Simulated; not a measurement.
Program: an electronic-structure code.

Input file:

```yaml
crystal:
  periodic: [false, false, false]
  atoms:
    - { symbol: O, position_ang: [0.334833, -0.331943, -3.046548] }
    - { symbol: H, position_ang: [1.221826, -0.23549, -3.575039] }
    - { symbol: H, position_ang: [0.347088, -0.368416, -2.049445] }
    - { symbol: H, position_ang: [-0.25078, -1.003027, -3.509103] }
    - { symbol: C, position_ang: [0.11064, -0.609984, 2.451227] }
    - { symbol: S, position_ang: [1.140226, 0.081759, 1.07396] }
    - { symbol: C, position_ang: [-0.053123, 1.083758, 0.13469] }
    - { symbol: H, position_ang: [-0.515449, 0.199569, 2.939224] }
    - { symbol: H, position_ang: [0.800023, -1.09309, 3.133045] }
    - { symbol: H, position_ang: [-0.627975, -1.321987, 1.975873] }
    - { symbol: H, position_ang: [-0.625693, 1.77644, 0.704401] }
    - { symbol: H, position_ang: [0.481526, 1.703738, -0.575997] }
    - { symbol: H, position_ang: [-0.785513, 0.461217, -0.347813] }
total_charge: 1
basis:
  gaussian: { orbitals: STO-3G }
hamiltonian:
  xc: hf
md:
  timestep: 0.25
  n_steps: 25
  ensemble: nve
  temperature: 300.0
  initial_velocities: maxwell_boltzmann
  seed: 838252
  friction: 0.01
scf:
  lower_state_search: "off"
```

Launched with:

```bash
$ dft run input.yaml --threads 1 --pin off --max-ram 2048MiB --backend cpu --events-out ev --progress --plain --runs-dir out
```

Problem. Does this input run?

Solution. The input was rejected before any iteration.

```
Error: invalid value for `md.friction`: only applies to ensemble: nvt_langevin or npt_langevin — drop it or switch ensemble
```

Run time: the run behind this (13 atoms in its input) lasted 0.03 s of wall time on one thread of Intel Xeon Platinum 8488C (Sapphire Rapids). The host was shared with other jobs. The program was a development build.
